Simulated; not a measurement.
# BFH3P, SMILES FBP: a relaxed scan of one distance

Computed with the Python package of the program (0.2.0).

Notebook, run cell by cell (the value of a cell's last expression is shown):

In [1]:
```python
from dataclasses import dataclass

import dft as az
import numpy as np
```

In [2]:
```python
@dataclass
class RunConfig:
    basis: str = "def2-SVP"
    xc: str = "hf"
```

In [3]:
```python
opts = RunConfig()
```

In [4]:
```python
GEOMETRY = """
F     1.93330   -0.72250   -0.59490
B     0.82610   -0.04910    0.04240
P    -0.97720   -0.38300   -0.55390
H     1.02530    0.70600    0.92860
H    -1.32000    1.02740   -0.61410
H    -1.48750   -0.57880    0.79200
"""
```

In [5]:
```python
system = az.Crystal.molecule()
for line in GEOMETRY.strip().splitlines():
    symbol, *xyz = line.split()
    system = system.atom(symbol, [float(v) for v in xyz])
```

In [6]:
```python
calc = (
    system.calculation()
    .basis(gaussian=opts.basis)
    .functional(opts.xc)
)
symbols = [site.symbol for site in system.cartesian_sites]
pairs = [(0, 1), (1, 2), (1, 3), (2, 4), (2, 5)]
print("held (A)   E (eV)        ", "  ".join(f"{symbols[i]}{i}-{symbols[j]}{j}" for i, j in pairs))
for length in [1.34, 1.45, 1.57, 1.74, 1.96]:
    r = calc.relax(constraints=[az.DistanceConstraint((2, 5), at=length)], force_tolerance=0.02, max_steps=60).run(threads=1, pin="off").report
    xyz = np.array(r["positions_ang"])
    print(f"{length:6.2f} {r['free_energy_ev']:14.5f}  ", "  ".join(f"{np.linalg.norm(xyz[i] - xyz[j]):.3f}" for i, j in pairs))
```
```text
held (A)   E (eV)         F0-B1  B1-P2  B1-H3  P2-H4  P2-H5
DeckWarning: relax.constraints: the input's atoms, or those drawn, lie off the distances that are held; a relaxation that starts there is brought onto them ahead of its first SCF, by positions alone, [...]
  1.34   -12692.56171   1.315  1.928  1.199  1.409  1.340
  1.45   -12692.60588   1.314  1.930  1.199  1.409  1.450
  1.57   -12692.38674   1.313  1.934  1.199  1.410  1.570
  1.74   -12691.82955   1.312  1.937  1.199  1.411  1.740
  1.96   -12690.95247   1.311  1.942  1.199  1.411  1.960
```

Caveats:
- Total energies depend on the basis set; only differences at equal settings carry meaning.
- Warnings are shown shortened and without file and line.
- The energies are electronic: no zero-point or thermal terms, and the basis set is short of its limit.
- Timing: 64 s on 1 thread of Arm Neoverse V1, with other jobs on the host, peak memory 0.19 GiB.
